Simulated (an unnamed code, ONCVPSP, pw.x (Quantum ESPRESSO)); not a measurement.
# From atom to crystal: ONCV potential for protactinium (Pa)

protactinium, optimised norm-conserving Vanderbilt (ONCV), made with ONCVPSP 4.0.1.1 (patched build) (PBE, scalar-relativistic). Core [Xe] 4f14 5d10, reference 5f2 6s2 6p6 6d1 7s2. Waves: 6s+7s: rc 2.90 bohr, ncon 4, nbas 7, qcut 4.9 1/bohr, 2 projectors; 6p: rc 2.86 bohr, ncon 4, nbas 7, qcut 4.5 1/bohr, 2 projectors, debl 2.1 Ha; 6d: rc 3.12 bohr, ncon 4, nbas 9, qcut 3 1/bohr, 1 projector; 5f: rc 2.18 bohr, ncon 4, nbas 8, qcut 8.4 1/bohr, 2 projectors, debl 2 Ha. Local part: polynomial inside 1.98 bohr (lpopt 5, dvloc0 0 Ha). Core correction: Teter function, fcfact 3.75, rcfact 1.45.

Atomic tests: cutoffs needed: 26 Ha and 29 Ha (the cutoffs (Ha) at which the residual kinetic energy of the hardest occupied pseudo-wave falls to 1 and 0.1 mHa per electron); ghost test: no bound ghost flagged; no localised positive-energy state flagged; configuration tests: 1 of 4 tests not solved or not reliable.

Crystal test: fcc Pa in pw.x 7.5, no spin, 12³ k-points, Fermi–Dirac smearing 0.01 Ry, cutoffs 70/280 Ry. The lattice is a test structure that the element need not adopt, and mesh and smearing are coarse.

pw.x input:

```
&control
  calculation='scf', prefix='x', pseudo_dir='./', outdir='./tmp', tstress=.true., disk_io='low'
/
&system
  ibrav=0, nat=1, ntyp=1, ecutwfc=70, ecutrho=280, nbnd=14,
  occupations='smearing', smearing='fd', degauss=0.01
/
&electrons
  conv_thr=1e-09, mixing_beta=0.4, electron_maxstep=70
/
ATOMIC_SPECIES
Pa 1.0 Pa.UPF
CELL_PARAMETERS angstrom
  0.00000000 2.32718221 2.32718221
  2.32718221 0.00000000 2.32718221
  2.32718221 2.32718221 0.00000000
ATOMIC_POSITIONS crystal
Pa 0.0000 0.0000 0.0000
K_POINTS automatic
12 12 12 0 0 0
```

```bash
pw.x < Pa.scf.in > Pa.scf.out
```

**Question.** How does the run end?

**Answer.** It converges; the pressure is 1.09 GPa against 0.66 GPa from all-electron LAPW. Atomic configuration tests: 1 of 4 tests not solved or not reliable. The log shows:

```
     kinetic-energy cutoff     =      70.0000  Ry
     charge density cutoff     =     280.0000  Ry
     scf convergence threshold =      1.0E-09
     Exchange-correlation= PBE
     number of k points=    72  Fermi-Dirac smearing, width (Ry)=  0.0100
     iteration #  1     ecut=    70.00 Ry     beta= 0.40
     total energy              =     -96.57179654 Ry
     estimated scf accuracy    <       0.41278113 Ry
     iteration #  2     ecut=    70.00 Ry     beta= 0.40
     total energy              =     -96.63839619 Ry
     estimated scf accuracy    <       0.00335005 Ry
     iteration #  3     ecut=    70.00 Ry     beta= 0.40
     total energy              =     -96.64004300 Ry
     estimated scf accuracy    <       0.00102081 Ry
     iteration #  4     ecut=    70.00 Ry     beta= 0.40
     total energy              =     -96.64000529 Ry
     estimated scf accuracy    <       0.00222651 Ry
     [... 2 iterations left out ...]
     iteration #  7     ecut=    70.00 Ry     beta= 0.40
     total energy              =     -96.64043810 Ry
     estimated scf accuracy    <       0.00000002 Ry
     iteration #  8     ecut=    70.00 Ry     beta= 0.40
     total energy              =     -96.64043811 Ry
     estimated scf accuracy    <       0.00000001 Ry
     iteration #  9     ecut=    70.00 Ry     beta= 0.40
     total energy              =     -96.64043811 Ry
     estimated scf accuracy    <       0.00000001 Ry
     iteration # 10     ecut=    70.00 Ry     beta= 0.40
     the Fermi energy is    20.1053 ev
!    total energy              =     -96.64043811 Ry
     estimated scf accuracy    <          8.9E-11 Ry
     smearing contrib. (-TS)   =      -0.00805669 Ry
     The total energy is F=E-TS. E is the sum of the following terms:
     one-electron contribution =       6.46293371 Ry
     hartree contribution      =       7.10483984 Ry
     xc contribution           =     -22.10465413 Ry
     ewald contribution        =     -88.09550084 Ry
     convergence has been achieved in  10 iterations
          total   stress  (Ry/bohr**3)                   (kbar)     P=       10.87
```

Timing: one of the runs behind this, made with ONCVPSP, took 8.5 s of wall time on one thread of Arm Neoverse N1. Command: `oncvpsp.x < Pa.dat > Pa.out`. The machine was shared with other jobs.
